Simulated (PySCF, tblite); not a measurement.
Isomers of C5H9O (doublet state). Computed with GFN2-xTB (tblite): harmonic, unscaled wavenumbers at the GFN2-xTB geometry, gas phase. Against measured fundamentals such values can be off by several per cent, at times by over 20. One conformer each. Open shells enter through the occupations alone, without spin polarisation, and single modes of such species can be off by tens of per cent.

Electronic energies: B3LYP/pcH-1 single points on the GFN2-xTB geometries (PySCF, gas phase).

```tsv
SMILES	electronic energy, lowest = 0 (kJ/mol)
[CH2]CCCC=O	61.3
CCC[CH]C=O	0.0
COC[C@H]1[CH]C1	212.3
OCC[C@@H]1[CH]C1	181.1
[CH2][C@H](O)CC=C	125.9
```

Task: How do GFN2-xTB zero-point energies change the relative energies?

Result: 
| SMILES | ZPE (kJ/mol) | of it from modes above 1550 cm⁻¹ | electronic (kJ/mol) | with ZPE, lowest = 0 (kJ/mol) | lowest mode (cm⁻¹) | rings |
| --- | --- | --- | --- | --- | --- | --- |
| CCC[CH]C=O | 329.7 | 169.6 | 0.0 | 0.0 | 37 | 0 |
| [CH2]CCCC=O | 324.1 | 170.4 | 61.3 | 55.7 | 60 | 0 |
| [CH2][C@H](O)CC=C | 322.3 | 177.6 | 125.9 | 118.5 | 68 | 0 |
| OCC[C@@H]1[CH]C1 | 330.4 | 164.4 | 181.1 | 181.8 | 64 | 1 |
| COC[C@H]1[CH]C1 | 328.1 | 159.9 | 212.3 | 210.7 | 55 | 1 |

The zero-point energies span 8.1 kJ/mol, from `[CH2][C@H](O)CC=C` to `OCC[C@@H]1[CH]C1`. The order is unchanged.

Task: And how do the electronic energies of GFN2-xTB itself compare?

Result: `CCC[CH]C=O` 0.0; `[CH2]CCCC=O` 79.6; `[CH2][C@H](O)CC=C` 122.3; `OCC[C@@H]1[CH]C1` 131.6; `COC[C@H]1[CH]C1` 141.9 kJ/mol, lowest = 0. Against the energies above, taken from the same isomer `CCC[CH]C=O`, the largest difference is 70.4 kJ/mol.

Task: What do entropy and thermal enthalpy add at 298.15 K and 1 bar (rigid rotor, harmonic oscillator, one conformer each)?

Result: 
```json
{"SMILES": "CCC[CH]C=O", "point group": "C1", "symmetry number": "1", "S (J/(mol K))": "366.0", "H − H(0) (kJ/mol)": "22.40", "ZPE + H − H(0) − TS (kJ/mol)": "243.0"}
{"SMILES": "[CH2]CCCC=O", "point group": "C1", "symmetry number": "1", "S (J/(mol K))": "366.2", "H − H(0) (kJ/mol)": "23.12", "ZPE + H − H(0) − TS (kJ/mol)": "238.1"}
{"SMILES": "[CH2][C@H](O)CC=C", "point group": "C1", "symmetry number": "1", "S (J/(mol K))": "367.0", "H − H(0) (kJ/mol)": "23.70", "ZPE + H − H(0) − TS (kJ/mol)": "236.6"}
{"SMILES": "OCC[C@@H]1[CH]C1", "point group": "C1", "symmetry number": "1", "S (J/(mol K))": "348.3", "H − H(0) (kJ/mol)": "20.83", "ZPE + H − H(0) − TS (kJ/mol)": "247.4"}
{"SMILES": "COC[C@H]1[CH]C1", "point group": "C1", "symmetry number": "1", "S (J/(mol K))": "354.9", "H − H(0) (kJ/mol)": "21.45", "ZPE + H − H(0) − TS (kJ/mol)": "243.7"}
```

S holds R ln(2S + 1) for the spin.

Wall times with 15 atoms in the input: PySCF (5 runs), 41 to 86 s each. They ran on one thread of various Arm Neoverse and Intel Xeon processors. Each time covers all that its run computed. The hosts were shared with other jobs, which can slow a run.
